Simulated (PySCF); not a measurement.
Molecule: Cyclobutyl Chloride (SMILES ClC1CCC1).

Bonds (- single, = double, # triple, : aromatic): Cl1-C2 1.783 Å, C2-C3 1.531 Å, C3-C4 1.542 Å, C4-C5 1.542 Å, C5-C2 1.531 Å. C2 carries H6; C3 carries H7, H8; C4 carries H9, H10; C5 carries H11, H12. H8, H9, H11 are cis to Cl1 on the ring; H7, H10, H12 are trans to Cl1 on the ring.

Spin–spin couplings on one PBE0-D3(BJ)/def2-SVP geometry, PySCF 2.14, gas phase, non-relativistic, equivalent pairs averaged (without the spin–dipole term); isotopes 13C, 1H; basis pcJ-1.

Task: How do the couplings (Hz) change with the functional? Times are CPU seconds on shared hosts with different chips, so compare them loosely.

Result: 
```
functional  functions  1J(C2,H6)  1J(C4,H9)  1J(C3,H7)  1J(C3,H8)  1J(C4,H10)  1J(C2,C3)  1J(C3,C4)  core-s
        HF        209      197.0      178.3      177.4      171.8       168.3       68.3       59.6      16
       LDA        209      125.1      115.8      114.3      109.1       107.4       14.2       13.9      13
       PBE        209      147.6      137.3      135.7      130.3       128.2       24.3       22.6      18
       KT2        209      156.3      145.6      143.2      137.1       134.7       16.0       15.2      19
     B3LYP        209      161.0      149.1      147.8      142.3       139.8       31.1       28.7      15
      PBE0        209      153.3      141.6      140.3      134.5       132.3       30.4       27.6      21
     B97-2        209      145.7      135.4      134.2      128.1       126.3       29.5       27.2      21
 BHandHLYP        209      173.4      159.7      158.8      152.6       149.9       41.7       37.5      22
 CAM-B3LYP        209      158.9      146.4      145.6      139.6       137.2       31.3       28.6      29
```

Hardware used for the timed runs behind this: one thread of Arm Neoverse V2 or Intel Xeon 6975P-C. The machines were shared with other jobs.
